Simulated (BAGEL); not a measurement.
# SiH2Cl2 (SiCl2H2) at B3LYP/6-31G(d) (density fitting with qzvpp-jkfit, spherical functions)

What is the energy change on altering one bond length of SiH2Cl2 (SiCl2H2) at B3LYP/6-31G* (density fitting with qzvpp-jkfit, spherical functions)? 

The results are computed with BAGEL 1.2.2.

### Step 1. The structure to begin with

The species is SiH2Cl2 (5 atoms), meant as a singlet with charge 0. SMILES: `[H][Si]([H])(Cl)Cl`. Geometry: relaxed at GFN2-xTB.

Bond lengths: Si1–Cl2 2.009 Å, Si1–Cl3 2.010 Å, Si1–H4 1.455 Å, Si1–H5 1.455 Å. Angles: Cl2–Si1–Cl3 109.6°, Cl2–Si1–H4 108.7°, Cl2–Si1–H5 108.7°, Cl3–Si1–H4 108.7°, Cl3–Si1–H5 108.7°, H4–Si1–H5 112.4°.

### Step 2. A single-point energy at B3LYP/6-31G(d) (density fitting with qzvpp-jkfit, spherical functions)

input.json

```json
{ "bagel" : [

{
  "title" : "molecule",
  "basis" : "6-31gs.json",
  "df_basis" : "qzvpp-jkfit",
  "angstrom" : true,
  "geometry" : [
    { "atom" : "Si", "xyz" : [   -0.114410,    0.000100,   -0.080100 ] },
    { "atom" : "Cl", "xyz" : [   -0.106910,   -0.020950,    1.929170 ] },
    { "atom" : "Cl", "xyz" : [    1.776060,    0.014740,   -0.761640 ] },
    { "atom" : "H", "xyz" : [   -0.781060,    1.211900,   -0.531030 ] },
    { "atom" : "H", "xyz" : [   -0.773670,   -1.205780,   -0.556400 ] }
  ]
},
{ "title" : "ks", "xc_func" : "b3lyp" },
{ "title" : "print", "file" : "orbitals.molden", "orbitals" : true }

]}
```

The basis set 6-31G* is read from a file made from the Basis Set Exchange's data (not shown).

On the command line:

```sh
$ BAGEL_NUM_THREADS=1 BAGEL input.json > input.out
```

Output:

```text
* using 1 threads per process

  ===============================================================
  ===============================================================

  *** Geometry ***

  { "atom" : "Si", "xyz" : [     -0.216204,      0.000189,     -0.151367 ] },
  { "atom" : "Cl", "xyz" : [     -0.202031,     -0.039590,      3.645603 ] },
  { "atom" : "Cl", "xyz" : [      3.356267,      0.027855,     -1.439291 ] },
  { "atom" : "H", "xyz" : [     -1.475989,      2.290159,     -1.003501 ] },
  { "atom" : "H", "xyz" : [     -1.462024,     -2.278594,     -1.051444 ] },

  Number of auxiliary basis functions:      420

  Since a DF basis is specified, we compute 2- and 3-index integrals:
    o Being stored without compression. Storage requirement is 0.011 GB

  Number of basis functions:       58
  Number of electrons      :       50

    * METHOD: MOLECULE                             0.13

  *** Kohn-Sham DFT ***

    * Removing 8143 points whose weight is below 1.00e-10
    * Grid points: 66387

  === Nuclear Repulsion ===
   195.0165139934

       - DIIS with orbital gradients will be used.

  === KS iteration (b3lyp / 6-31gs.json) ===
      0      -1195.88277042          0.14142546           0.16
      1      -1193.21160254          0.10107308           0.14
      2      -1201.15732214          0.09402938           0.13
      3      -1210.49840576          0.03841978           0.13
      4      -1211.03308481          0.01555944           0.13
      5      -1211.14829985          0.00813122           0.13
      6      -1211.16175807          0.00368326           0.13
      7      -1211.16924951          0.00036936           0.13
      8      -1211.16928855          0.00014794           0.13
      9      -1211.16929951          0.00001200           0.13
     10      -1211.16929958          0.00000481           0.13
     11      -1211.16929959          0.00000188           0.13
     12      -1211.16929959          0.00000023           0.13
     13      -1211.16929959          0.00000016           0.13
     14      -1211.16929959          0.00000004           0.13
     15      -1211.16929959          0.00000001           0.13
    * SCF iteration converged.

    * Permanent dipole moment:
           (    0.471152,    -0.000977,     0.329480) a.u.

    * METHOD: KS                                   2.31

    * METHOD: PRINT                                0.01

  ===============================================================
```

It took 2.6 s on 1 thread of Arm Neoverse V2, shared host; peak memory 0.23 GiB.

### Step 3. The distorted shape

job.json

```json
{ "bagel" : [

{
  "title" : "molecule",
  "basis" : "6-31gs.json",
  "df_basis" : "qzvpp-jkfit",
  "angstrom" : "true",
  "geometry" : [
    { "atom" : "Si", "xyz" : [      -0.116660,       0.006415,      -0.682868 ] },
    { "atom" : "Cl", "xyz" : [      -0.106910,      -0.020950,       1.929170 ] },
    { "atom" : "Cl", "xyz" : [       1.773810,       0.021055,      -1.364408 ] },
    { "atom" : "H", "xyz" : [      -0.783310,       1.218215,      -1.133798 ] },
    { "atom" : "H", "xyz" : [      -0.775920,      -1.199465,      -1.159168 ] }
  ]
},

{ "title" : "ks", "xc_func" : "b3lyp" },

{ "title" : "print", "file" : "orbitals.molden", "orbitals" : "true" }

]}
```

The basis set 6-31G* is read from a file made from the Basis Set Exchange's data (not shown).

On the command line:

```sh
$ BAGEL_NUM_THREADS=1 BAGEL job.json > job.out
```

Output:

```text
* using 1 threads per process

  ===============================================================
  ===============================================================

  *** Geometry ***

  { "atom" : "Si", "xyz" : [     -0.220455,      0.012123,     -1.290433 ] },
  { "atom" : "Cl", "xyz" : [     -0.202031,     -0.039590,      3.645603 ] },
  { "atom" : "Cl", "xyz" : [      3.352015,      0.039788,     -2.578357 ] },
  { "atom" : "H", "xyz" : [     -1.480241,      2.302093,     -2.142568 ] },
  { "atom" : "H", "xyz" : [     -1.466276,     -2.266660,     -2.190510 ] },

  Number of auxiliary basis functions:      420

  Since a DF basis is specified, we compute 2- and 3-index integrals:
    o Being stored without compression. Storage requirement is 0.011 GB

  Number of basis functions:       58
  Number of electrons      :       50

    * METHOD: MOLECULE                             0.13

  *** Kohn-Sham DFT ***

    * Removing 7549 points whose weight is below 1.00e-10
    * Grid points: 66981

  === Nuclear Repulsion ===
   173.2937433322

       - DIIS with orbital gradients will be used.

  === KS iteration (b3lyp / 6-31gs.json) ===
      0      -1197.65624669          0.12703286           0.17
      1      -1191.53590408          0.10810166           0.15
      2      -1196.69272362          0.09560835           0.14
      3      -1208.16852860          0.06429300           0.14
      4      -1210.91723719          0.01880336           0.13
      5      -1211.11784035          0.00391567           0.13
      6      -1211.12050918          0.00266132           0.13
      7      -1211.12438649          0.00053732           0.13
      8      -1211.12454721          0.00013970           0.13
      9      -1211.12455473          0.00008822           0.13
     10      -1211.12455894          0.00001064           0.13
     11      -1211.12455901          0.00000133           0.13
     12      -1211.12455901          0.00000026           0.13
     13      -1211.12455901          0.00000006           0.13
     14      -1211.12455901          0.00000003           0.14
     15      -1211.12455901          0.00000001           0.13
    * SCF iteration converged.

    * Permanent dipole moment:
           (    0.373237,    -0.012718,     1.403876) a.u.

    * METHOD: KS                                   2.39

    * METHOD: PRINT                                0.01

  ===============================================================
```

Wall time 2.7 s (1 thread of Arm Neoverse V2, shared host); peak memory 0.23 GiB.

### Step 4. Outcome

Level: B3LYP/6-31G* (density fitting with qzvpp-jkfit, spherical functions).

| quantity | value |
| --- | --- |
| first shape: total energy | -1211.16930 Eh |
| first shape: dipole moment | 1.46 D |
| first shape: HOMO energy | -8.85 eV |
| first shape: LUMO energy | 0.05 eV |
| first shape: HOMO–LUMO gap | 8.90 eV |
| distorted shape: total energy | -1211.12456 Eh |
| distorted shape: dipole moment | 3.69 D |
| distorted shape: HOMO energy | -8.06 eV |
| distorted shape: LUMO energy | -2.86 eV |
| distorted shape: HOMO–LUMO gap | 5.20 eV |
| energy change with the Si1–Cl2 bond stretched from 2.009 to 2.612 Å | 1.217 eV |

With the Si1–Cl2 bond stretched from 2.009 to 2.612 Å the energy rises by 1.22 eV (28 kcal/mol). The first shape isn't relaxed at this level, so the change isn't measured from a minimum.
